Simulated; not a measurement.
## Rock-salt SrTe

These are Hartree–Fock (plane waves, PAW) values and carry that method's errors.

Settings: plane-wave cutoff 520 eV, 8×8×8 k mesh, scalar-relativistic PAW data made under PBE.

Cell: relaxed at this level.

```
Item                                             Result
---------------------------------------------  --------
elastic constant C11                           65.0 GPa
elastic constant C12                           12.7 GPa
elastic constant C44                           18.0 GPa
Voigt–Reuss–Hill bulk modulus                  30.1 GPa
Voigt–Reuss–Hill shear modulus (Hill average)  20.9 GPa
Young modulus                                  51.0 GPa
Poisson ratio                                     0.218
```

Elastic constants are with the ions relaxed.

Spin–orbit coupling is not included.

Computed values are for the static lattice.

It cost very roughly 120 core-minutes of CPU time.
